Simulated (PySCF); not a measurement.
One of the candidates below gave these computed data.

All candidates are C3H2ClF.

| technique | computed result |
| --- | --- |
| UV, first state | lowest singlet excitation: 5.82 eV (213 nm, f = 0.000) [TDDFT B3LYP/def2-SVPD] |
| 13C NMR | chemical shifts (computed TMS as zero) by class: 138.2 (1 C), 81.0 (1 C), 30.2 (1 C) ppm [GIAO PBE0/pcSseg-1] |
| Rotational structure | rotational constants A, B, C: 9.938, 2.297, 1.890 GHz [PBE0-D3(BJ)/def2-SVP] |
| Triplet | lowest triplet excitation (Tamm–Dancoff): 4.41 eV [TDA B3LYP/def2-SVPD] |
| Polarisability | 49.7 au [B3LYP/def2-SVPD] |
| UV, strongest line | among the 10 lowest singlet transitions: S3 at 6.54 eV (190 nm, f = 0.102) [TDDFT B3LYP/def2-SVPD] |
| Dipole | 0.83 D [B3LYP/def2-SVPD] |
| XPS | Cl2p3/2 207.1, C1s 291.8, C1s 292.4, C1s 293.4, F1s 694.0, Cl1s 2829.7 eV [ΔSCF SCAN, pcX-2 on the ionised atom, pcseg-1 elsewhere, spin-free X2C, 2p3/2 from a spin–orbit splitting computed afterwards within the 2p shell] |
| Valence photoelectron | vertical ionisation energy: 9.51 eV [ΔSCF B3LYP/def2-SVPD] |

Gas-phase values; electronic properties from PySCF, density fitting. Levels stand in brackets. Isolated species at its PBE0-D3(BJ)/def2-SVP geometry, gas phase. NMR values are class means; diastereotopic atoms form classes of their own.

Question: Which candidate is it?
A. `FC1=C[C@H]1Cl`
B. `FC1=C(Cl)C1`
C. `FC1(Cl)C=C1`

Answer: B. It is `FC1=C(Cl)C1`. Numbering: `[F:1][C:2]1=[C:3]([Cl:4])[CH2:5]1`. Its formula, C3H2ClF, gives 2 degrees of unsaturation: 1 ring and 1 π bond in the structure found. 3 carbons fall into 3 classes; from least to most shielded: vinylic C–F carbon [C2] (138.2 ppm), vinylic C–Cl carbon [C3] (81.0 ppm), allylic carbon [C5] (30.2 ppm). The core levels belong to: Cl2p3/2 207.1 eV, vinyl chlorine [Cl4]; C1s 291.8 eV, allylic carbon [C5]; C1s 292.4 eV, vinylic C–Cl carbon [C3]; C1s 293.4 eV, vinylic C–F carbon [C2]; F1s 694.0 eV, vinyl fluorine [F1]; Cl1s 2829.7 eV, vinyl chlorine [Cl4]. The first electron is taken from the HOMO, whose largest Löwdin shares are 0.26 on the vinylic C–Cl carbon, 0.23 on the vinylic C–F carbon, 0.19 on the vinyl chlorine and 0.12 on the allylic carbon. The optimised geometry has point group Cs and is an asymmetric top.

The others, at the same levels:
- `FC1(Cl)C=C1` fails: it has 2 carbon classes against 3; its computed 13C shifts are 138.3 (2 C), 88.5 (1 C) ppm, core binding energies are Cl2p3/2 206.1, C1s 292.0 (×2), C1s 295.0, F1s 692.8, Cl1s 2828.7 eV and lowest singlet excitation is 5.62 eV (221 nm, f = 0.005) (against 5.82 eV).
- `FC1=C[C@H]1Cl` fails: its computed 13C shifts are 155.2 (1 C), 88.8 (1 C), 49.8 (1 C) ppm, core binding energies are Cl2p3/2 205.7, C1s 291.7, C1s 293.2, C1s 294.1, F1s 694.4, Cl1s 2828.2 eV and lowest singlet excitation is 6.30 eV (197 nm, f = 0.003) (against 5.82 eV).

Time and hardware: 10 timed runs behind this (inputs of 7 atoms) took 4.4 to 44 s of wall time each (median 13 s), on one thread (processor not recorded). Of these: PBE0/pcSseg-1 NMR shielding (3 runs), 4.4 to 5.9 s each; PBE0-D3(BJ)/def2-SVP geometry optimisation, 11 s; TDDFT B3LYP/def2-SVPD (3 runs), 9.8 to 44 s each. The times give a sense of scale, and aren't a controlled comparison.
